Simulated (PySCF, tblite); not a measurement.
# C3H3NO: protonation, part 3 of 3

tblite 0.8.0 and PySCF 2.14.0. Atoms count from 0.

### Step 24. Single point (C3H3NO): B3LYP/def2-SV(P)

Geometry: PBE0-D3(BJ)/def2-SVP.

Job settings and geometry (Å):

```
{"job": {"kind": "sp", "xc": "B3LYP", "basis": "def2-SV(P)", "grid": 2}, "charge": 0, "multiplicity": 1}
C     -0.834591    -0.533258     0.248507
C     -0.669408     0.738183    -0.202775
O      0.657809     0.938413    -0.383392
C      1.232243    -0.223555    -0.032150
N      0.402467    -1.133716     0.350994
H     -1.755993    -1.052974     0.504497
H     -1.333106     1.566747    -0.431256
H      2.317175    -0.281008    -0.103766
```

What it wrote:

```text
coarse grid: 7272 points
cycle   1  E = -245.7851867543  dE =  9.667e-01  |g| = 4.840e-01  |ddm| = 3.186e+00
cycle   2  E = -245.7280828930  dE =  5.710e-02  |g| = 7.294e-01  |ddm| = 9.441e-01
cycle   3  E = -245.8345524268  dE = -1.065e-01  |g| = 5.563e-02  |ddm| = 5.532e-01
cycle   4  E = -245.8350762159  dE = -5.238e-04  |g| = 3.033e-02  |ddm| = 6.654e-02
cycle   5  E = -245.8352420124  dE = -1.658e-04  |g| = 1.239e-02  |ddm| = 2.992e-02
cycle   6  E = -245.8352705118  dE = -2.850e-05  |g| = 3.942e-03  |ddm| = 1.199e-02
cycle   7  E = -245.8352739899  dE = -3.478e-06  |g| = 1.105e-03  |ddm| = 4.161e-03
final grid: 71944 points
cycle   8  E = -245.8826142753  dE = -1.652e-05  |g| = 4.515e-03  |ddm| = 1.500e-02
cycle   9  E = -245.8826035436  dE =  1.073e-05  |g| = 8.306e-03  |ddm| = 1.058e-02
cycle  10  E = -245.8826186986  dE = -1.516e-05  |g| = 1.179e-03  |ddm| = 7.189e-03
cycle  11  E = -245.8826190219  dE = -3.232e-07  |g| = 1.846e-04  |ddm| = 1.088e-03
cycle  12  E = -245.8826190274  dE = -5.561e-09  |g| = 8.559e-05  |ddm| = 2.032e-04
converged SCF energy = -245.8826190274
```

Wall time 1.4 s (1 thread of Arm Neoverse V1, shared host); peak memory 0.42 GiB.

### Step 25. Single point (C₃H₄NO+, c1coc[nH+]1): B3LYP/def2-SV(P)

Geometry: PBE0-D3(BJ)/def2-SVP.

Job settings and geometry (Å):

```
{"job": {"kind": "sp", "xc": "B3LYP", "basis": "def2-SV(P)", "grid": 2}, "charge": 1, "multiplicity": 1}
C     -0.857485    -0.349589     0.396452
C     -0.772440     0.577210    -0.585798
O      0.510652     0.594030    -1.038878
C      1.198561    -0.279029    -0.368939
N      0.418859    -0.873970     0.507509
H     -1.691163    -0.675375     1.014734
H     -1.479049     1.259746    -1.052187
H      2.259963    -0.441487    -0.560244
H      0.714957    -1.600559     1.160040
```

What it wrote:

```text
coarse grid: 7888 points
cycle   1  E = -246.1365989062  dE =  1.336e+00  |g| = 4.520e-01  |ddm| = 3.248e+00
cycle   2  E = -246.0442794878  dE =  9.232e-02  |g| = 8.268e-01  |ddm| = 9.540e-01
cycle   3  E = -246.1803506690  dE = -1.361e-01  |g| = 8.099e-02  |ddm| = 6.054e-01
cycle   4  E = -246.1810886491  dE = -7.380e-04  |g| = 5.043e-02  |ddm| = 9.617e-02
cycle   5  E = -246.1816947199  dE = -6.061e-04  |g| = 1.089e-02  |ddm| = 5.187e-02
cycle   6  E = -246.1817218740  dE = -2.715e-05  |g| = 2.564e-03  |ddm| = 1.053e-02
cycle   7  E = -246.1817234387  dE = -1.565e-06  |g| = 7.687e-04  |ddm| = 2.879e-03
final grid: 77312 points
cycle   8  E = -246.2269221093  dE = -1.974e-05  |g| = 3.989e-03  |ddm| = 1.486e-02
cycle   9  E = -246.2269185054  dE =  3.604e-06  |g| = 5.803e-03  |ddm| = 7.643e-03
cycle  10  E = -246.2269255247  dE = -7.019e-06  |g| = 1.350e-03  |ddm| = 4.802e-03
cycle  11  E = -246.2269259412  dE = -4.165e-07  |g| = 1.001e-04  |ddm| = 1.161e-03
cycle  12  E = -246.2269259424  dE = -1.254e-09  |g| = 6.530e-05  |ddm| = 1.194e-04
converged SCF energy = -246.2269259424
```

Wall time 1.5 s (1 thread of Arm Neoverse V1, shared host); peak memory 0.44 GiB.

### Step 26. Single point (C3H3NO): B3LYP/def2-SV(P) in methanol

Geometry: PBE0-D3(BJ)/def2-SVP.

Job settings and geometry (Å):

```
{"job": {"kind": "sp", "xc": "B3LYP", "basis": "def2-SV(P)", "grid": 2, "solvent": "methanol"}, "charge": 0, "multiplicity": 1}
C     -0.834591    -0.533258     0.248507
C     -0.669408     0.738183    -0.202775
O      0.657809     0.938413    -0.383392
C      1.232243    -0.223555    -0.032150
N      0.402467    -1.133716     0.350994
H     -1.755993    -1.052974     0.504497
H     -1.333106     1.566747    -0.431256
H      2.317175    -0.281008    -0.103766
```

What it wrote:

```text
final grid: 71944 points
cycle   1  E = -245.8890598465  dE = -4.451e-04  |g| = 3.772e-02  |ddm| = 1.590e-01
cycle   2  E = -245.8882911283  dE =  7.687e-04  |g| = 6.959e-02  |ddm| = 8.848e-02
cycle   3  E = -245.8893938242  dE = -1.103e-03  |g| = 5.438e-03  |ddm| = 5.541e-02
cycle   4  E = -245.8893992893  dE = -5.465e-06  |g| = 1.553e-03  |ddm| = 4.722e-03
cycle   5  E = -245.8893997102  dE = -4.209e-07  |g| = 3.876e-04  |ddm| = 1.228e-03
cycle   6  E = -245.8893997447  dE = -3.450e-08  |g| = 7.692e-05  |ddm| = 3.883e-04
cycle   7  E = -245.8893997455  dE = -8.707e-10  |g| = 4.334e-05  |ddm| = 1.100e-04
converged SCF energy = -245.8893997455
```

Wall time 1.5 s (1 thread of Arm Neoverse V1, shared host); peak memory 0.46 GiB.

### Step 27. Single point (C₃H₄NO+, c1coc[nH+]1): B3LYP/def2-SV(P) in methanol

Geometry: PBE0-D3(BJ)/def2-SVP.

Job settings and geometry (Å):

```
{"job": {"kind": "sp", "xc": "B3LYP", "basis": "def2-SV(P)", "grid": 2, "solvent": "methanol"}, "charge": 1, "multiplicity": 1}
C     -0.857485    -0.349589     0.396452
C     -0.772440     0.577210    -0.585798
O      0.510652     0.594030    -1.038878
C      1.198561    -0.279029    -0.368939
N      0.418859    -0.873970     0.507509
H     -1.691163    -0.675375     1.014734
H     -1.479049     1.259746    -1.052187
H      2.259963    -0.441487    -0.560244
H      0.714957    -1.600559     1.160040
```

What it wrote:

```text
final grid: 77312 points
cycle   1  E = -246.3252688730  dE = -3.871e-04  |g| = 4.388e-02  |ddm| = 1.453e-01
cycle   2  E = -246.3242269895  dE =  1.042e-03  |g| = 8.290e-02  |ddm| = 9.708e-02
cycle   3  E = -246.3257157367  dE = -1.489e-03  |g| = 3.787e-03  |ddm| = 5.980e-02
cycle   4  E = -246.3257187913  dE = -3.055e-06  |g| = 1.666e-03  |ddm| = 4.599e-03
cycle   5  E = -246.3257194281  dE = -6.368e-07  |g| = 2.543e-04  |ddm| = 1.477e-03
cycle   6  E = -246.3257194416  dE = -1.346e-08  |g| = 1.071e-04  |ddm| = 2.990e-04
cycle   7  E = -246.3257194439  dE = -2.341e-09  |g| = 3.700e-05  |ddm| = 9.712e-05
converged SCF energy = -246.3257194439
```

Wall time 1.7 s (1 thread of Arm Neoverse V1, shared host); peak memory 0.48 GiB.

### Step 28. Single point (C₃H₄NO+, c1c[oH+]cn1): B3LYP/def2-SV(P)

Geometry: PBE0-D3(BJ)/def2-SVP.

Job settings and geometry (Å):

```
{"job": {"kind": "sp", "xc": "B3LYP", "basis": "def2-SV(P)", "grid": 2}, "charge": 1, "multiplicity": 1}
C     -0.884749    -0.586673     0.154642
C     -0.791905     0.735071    -0.062945
O      0.595409     0.997629    -0.115121
C      1.260318    -0.293144     0.096685
N      0.378256    -1.164120     0.244046
H     -1.792775    -1.179933     0.258910
H     -1.462069     1.580665    -0.203751
H      2.351255    -0.267669     0.084058
H      0.998242     1.881758    -0.256109
```

What it wrote:

```text
coarse grid: 7888 points
cycle   1  E = -246.0264489984  dE =  1.273e+00  |g| = 4.482e-01  |ddm| = 3.229e+00
cycle   2  E = -245.8731485506  dE =  1.533e-01  |g| = 9.387e-01  |ddm| = 1.341e+00
cycle   3  E = -246.0804621714  dE = -2.073e-01  |g| = 1.161e-01  |ddm| = 8.771e-01
cycle   4  E = -246.0821532494  dE = -1.691e-03  |g| = 6.303e-02  |ddm| = 1.014e-01
cycle   5  E = -246.0828825600  dE = -7.293e-04  |g| = 1.103e-02  |ddm| = 4.896e-02
cycle   6  E = -246.0829039467  dE = -2.139e-05  |g| = 4.652e-03  |ddm| = 1.167e-02
cycle   7  E = -246.0829092089  dE = -5.262e-06  |g| = 8.835e-04  |ddm| = 4.462e-03
final grid: 77312 points
cycle   8  E = -246.1303009472  dE = -2.051e-05  |g| = 4.853e-03  |ddm| = 1.622e-02
cycle   9  E = -246.1302923804  dE =  8.567e-06  |g| = 8.025e-03  |ddm| = 1.097e-02
cycle  10  E = -246.1303062721  dE = -1.389e-05  |g| = 1.564e-03  |ddm| = 6.993e-03
cycle  11  E = -246.1303068325  dE = -5.603e-07  |g| = 2.935e-04  |ddm| = 1.414e-03
cycle  12  E = -246.1303068486  dE = -1.616e-08  |g| = 1.155e-04  |ddm| = 3.062e-04
cycle  13  E = -246.1303068514  dE = -2.820e-09  |g| = 2.083e-05  |ddm| = 9.714e-05
converged SCF energy = -246.1303068514
```

Run time: 1.6 s. Hardware: 1 thread of Arm Neoverse V1, shared host; peak memory 0.44 GiB.

### Step 29. Single point (C3H4NO+, c1c[oH+]cn1): B3LYP/def2-SV(P) in methanol

Geometry: PBE0-D3(BJ)/def2-SVP.

Settings changed since step 28:

```diff
@@ -1,2 +1,2 @@
-{"job": {"kind": "sp", "xc": "B3LYP", "basis": "def2-SV(P)", "grid": 2}, "charge": 1, "multiplicity": 1}
+{"job": {"kind": "sp", "xc": "B3LYP", "basis": "def2-SV(P)", "grid": 2, "solvent": "methanol"}, "charge": 1, "multiplicity": 1}
 C     -0.884749    -0.586673     0.154642
```

What it wrote:

```text
final grid: 77312 points
cycle   1  E = -246.2380278286  dE = -8.805e-04  |g| = 9.752e-02  |ddm| = 2.977e-01
cycle   2  E = -246.2314376516  dE =  6.590e-03  |g| = 1.985e-01  |ddm| = 2.344e-01
cycle   3  E = -246.2402841054  dE = -8.846e-03  |g| = 5.251e-03  |ddm| = 1.494e-01
cycle   4  E = -246.2402891661  dE = -5.061e-06  |g| = 3.003e-03  |ddm| = 7.290e-03
cycle   5  E = -246.2402912011  dE = -2.035e-06  |g| = 5.816e-04  |ddm| = 2.722e-03
cycle   6  E = -246.2402912797  dE = -7.862e-08  |g| = 1.892e-04  |ddm| = 6.621e-04
cycle   7  E = -246.2402912874  dE = -7.698e-09  |g| = 6.437e-05  |ddm| = 1.785e-04
converged SCF energy = -246.2402912874
```

It took 1.6 s on 1 thread of Arm Neoverse V1, shared host; peak memory 0.48 GiB.

### Step 30. Protonation: B3LYP/def2-SV(P)

This step combines the energies above: geometries from PBE0-D3(BJ)/def2-SVP, zero-point and thermal terms from PBE0-D3(BJ)/def2-SVP.

Job settings and geometry (Å):

```
{"job": {"kind": "pa", "geom": {"xc": "PBE0", "basis": "def2-SVP", "d3": "d3bj", "grid": 1}, "hess": 1, "level": {"xc": "B3LYP", "basis": "def2-SV(P)", "solvents": ["methanol"]}}, "charge": 0, "multiplicity": 1}
C     -0.834591    -0.533258     0.248507
C     -0.669408     0.738183    -0.202775
O      0.657809     0.938413    -0.383392
C      1.232243    -0.223555    -0.032150
N      0.402467    -1.133716     0.350994
H     -1.755993    -1.052974     0.504497
H     -1.333106     1.566747    -0.431256
H      2.317175    -0.281008    -0.103766
```

Output (the driver's rows laid out field by field):

```text
protonation site by site, B3LYP/def2-SV(P) // PBE0-D3(BJ)/def2-SVP

row 1
  formula                 C3H4NO
  charge                  1
  multiplicity            1
  smiles                  c1coc[nH+]1
  kept                    yes
  pieces                  1
  point_group             Cs
  atom                    4
  element                 N
  electronic              903.98
  enthalpy                874.96
  free_energy             843.04
  solution                methanol 1084.62
  share_gas               1.0
  share_solution          methanol 1.0

row 2
  formula                 C3H4NO
  charge                  1
  multiplicity            1
  smiles                  c1c[oH+]cn1
  kept                    yes
  pieces                  1
  point_group             Cs
  atom                    2
  element                 O
  electronic              650.3
  enthalpy                629.9
  free_energy             601.59
  solution                methanol 872.55
  share_gas               5.009e-43
  share_solution          methanol 7.03e-38
```

Run time: 9.5 s. Hardware: 1 thread of Arm Neoverse V1, shared host; peak memory 0.48 GiB.

Energy given off on adding a proton (kJ/mol, gas phase, 298 K for the thermal columns):

| site | product | electronic | enthalpy | free energy |
| --- | --- | --- | --- | --- |
| N4 | c1coc[nH+]1 | 904.0 | 875.0 | 843.0 |
| O2 | c1c[oH+]cn1 | 650.3 | 629.9 | 601.6 |

Free energies in a continuum (kJ/mol, same sign; the bare proton is left unsolvated, so these are no solution acidities or basicities): methanol: N4 1084.6, O2 872.5.

### Step 31. Outcome

What follows sums up all 3 parts.

```
                                          quantity                  value
         strongest single infrared mode (GFN2-xTB)   1453 cm⁻¹, 62 km/mol
                      zero-point energy (GFN2-xTB)          35.7 kcal/mol
                                       point group                     Cs
              rotational constants (main isotopes)  10.18, 9.77, 4.98 GHz
             surface potential, least and greatest     -1.66 V and 1.51 V
proton affinity (−ΔH), N4 (wB97X-D3(BJ)/def2-TZVP)           888.8 kJ/mol
proton affinity (−ΔH), O2 (wB97X-D3(BJ)/def2-TZVP)           657.6 kJ/mol
      proton affinity (−ΔH), N4 (B3LYP/def2-SV(P))           875.0 kJ/mol
      proton affinity (−ΔH), O2 (B3LYP/def2-SV(P))           629.9 kJ/mol
```

What this shows: All 18 modes are real, so the xTB geometry is a minimum. The strongest single mode, at 1453 cm⁻¹, has its largest shares on C1, C0 and C3 (the list is cut at 3 atoms). GFN2-xTB is a fitted tight-binding method: band positions and strengths are rough. Its intensities can rank the bands wrongly. Over 3 steps the energy fell by 0.031 eV; of the close pairs, C0–H5 changed most, 1.070 to 1.088 Å (PBE0/def2-SVP). At wB97X-D3(BJ)/def2-TZVP the proton affinity (−ΔH) runs from 657.6 kJ/mol (O2) to 888.8 kJ/mol (N4). At B3LYP/def2-SV(P) the proton affinity (−ΔH) runs from 629.9 kJ/mol (O2) to 875.0 kJ/mol (N4).
